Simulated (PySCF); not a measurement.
These are PBE-D3(BJ)/def2-TZVP // PBE0-D3(BJ)/def2-SVP in PySCF values and carry that method's errors. All species are isolated molecules in the gas phase. Excitations are Tamm–Dancoff values on a coarser integration grid. The basis has no diffuse functions, so Rydberg states are missing or too high.

Reference species (SMILES): `n1ccccc1` (neutral, multiplicity 1).

| Property | Value |
|---|---|
| LUMO | -1.78 eV |
| S1 excitation (TDA) | 4.37 eV |
| S1 oscillator strength | 0.004 |

After one change: the LUMO rises by 1.51 eV; the S1 excitation (TDA) rises by 3.43 eV; the S1 oscillator strength stays essentially unchanged.

**Question.** Which change was made? The new species is one of these.
(A) `C#N`
(B) `[C-]#[O+]`
(C) `CC#N`

**Answer.** C, `CC#N`
